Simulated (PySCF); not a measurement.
Structure problem from calculated spectra and properties.

Formula: C3H4F2.

| Property | Result |
| --- | --- |
| 13C NMR | chemical shifts (computed TMS as zero) by class: 63.3 (2 C), 13.4 (1 C) ppm [GIAO HF/pcSseg-2] |
| Triplet | lowest triplet excitation (Tamm–Dancoff): 7.43 eV [TDA CAM-B3LYP/def2-SVPD] |
| 1H NMR | chemical shifts (computed TMS as zero) by class: 4.33 (2 H), 1.09 (2 H) ppm [GIAO HF/pcSseg-2] |
| Rotational structure | rotational constants A, B, C: 11.627, 3.588, 3.093 GHz [PBE0-D3(BJ)/def2-SVP] |
| NMR, other nuclei | isotropic shieldings of nuclei other than C and H, by class: 444 (2 F) ppm [GIAO HF/pcSseg-2] |
| Dipole | 1.23 D [CAM-B3LYP/def2-SVPD] |
| Couplings | largest of the computed one-bond spin–spin couplings (means over like bonds): 19F–13C -302.4 (×2), 13C–1H +200.9 (×2), 13C–1H +170.4 (×2), 13C–13C +23.3, 13C–13C +15.1 (×2) Hz [B3LYP/pcJ-1] |
| XPS | C1s 291.4, C1s 293.5 (×2), F1s 693.0 (×2) eV [ΔSCF SCAN, pcX-2 on the ionised atom, pcseg-1 elsewhere, spin-free X2C] |
| Polarisability | 36.2 au [CAM-B3LYP/def2-SVPD] |

Gas-phase values; electronic properties from PySCF, density fitting. Levels stand in brackets. Isolated species at its PBE0-D3(BJ)/def2-SVP geometry, gas phase. NMR classes are plain means over equivalent atoms (diastereotopic ones count apart unless rotation or inversion swaps them), as if these changed places fast.

Question: What is the compound? Reason from the data.

Answer: Numbering: `[F:1][C@@H:2]1[CH2:3][C@H:4]1[F:5]`. Its formula, C3H4F2, gives 1 degree of unsaturation: 1 ring and 0 π bonds in the structure found. 3 carbons fall into 2 classes; from least to most shielded: sp3 C–F carbon [C2/C4] (63.3 ppm, 2 C), three-membered-ring carbon [C3] (13.4 ppm). Hydrogen classes from least to most shielded: 2 H on 2 sp3 C–F carbons, C2/C4 (4.33 ppm), 2 H on a three-membered-ring carbon, C3 (1.09 ppm). The other shieldings belong to: 444 ppm, alkyl fluorine [F1/F5]. The couplings run between: -302.4 Hz, alkyl fluorine [F1] and sp3 C–F carbon [C2] (with 1 like pair); +200.9 Hz, sp3 C–F carbon [C2] and its hydrogen (with 1 like pair); +170.4 Hz, three-membered-ring carbon [C3] and its hydrogen (with 1 like pair); +23.3 Hz, sp3 C–F carbon [C2] and sp3 C–F carbon [C4]; +15.1 Hz, sp3 C–F carbon [C2] and three-membered-ring carbon [C3] (with 1 like pair). The core levels belong to: C1s 291.4 eV, three-membered-ring carbon [C3]; C1s 293.5 eV, sp3 C–F carbon [C2/C4]; F1s 693.0 eV, alkyl fluorine [F1/F5]. The optimised geometry has point group C2 and is an asymmetric top. Structure: `F[C@@H]1C[C@H]1F`. Computed isomers that give other values at the same levels: `C=CC(F)F` (core binding energies: C1s 291.1, C1s 291.3, C1s 295.8, F1s 693.4 (×2) eV); `FC1(F)CC1` (13C chemical shifts (computed TMS as zero) by class: 101.2 (1 C), 9.7 (2 C) ppm); `C/C(F)=C/F` (13C chemical shifts (computed TMS as zero) by class: 153.5 (1 C), 137.7 (1 C), 14.2 (1 C) ppm). The assignments are read from this structure; whether some other isomer fits the data as well wasn't checked. The mirror image fits equally.

Run times: 8 timed runs behind this (inputs of 9 atoms) took 7.4 to 27 s of wall time each (median 14 s), on one thread of Arm Neoverse V1 (where recorded). Of these: HF/pcSseg-2 NMR shielding (3 runs), 7.4 to 8.6 s each; B3LYP/pcJ-1 indirect spin-spin coupling, 18 s; PBE0-D3(BJ)/def2-SVP geometry optimisation, 19 s; TDDFT CAM-B3LYP/def2-SVPD, 27 s. The times give a sense of scale, and aren't a controlled comparison. Some hosts were shared with other jobs.
